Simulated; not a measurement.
**HgI2 (Cmc2₁, No. 36)**

These are LDA (PAW) values and carry that method's errors.

Numerical settings: plane-wave cutoff 500 eV, 10×10×4 k mesh (along the axes of the cell as run), gaussian smearing 0.02 eV, scalar-relativistic PAW data made under PBE.

Cell: relaxed at this level.

| Property | Result |
|---|---|
| equilibrium volume per atom | 35.12 Å³/atom |
| band gap | 1.28 eV (on the SCF k mesh) |

Note: the volume lies 14 % below that of the published cell.

Spin–orbit coupling is not included; with these elements it can move the gap by several tenths of an eV or more.

Cost on a shared machine: very roughly 24 core-minutes.

The program is a first-principles code.
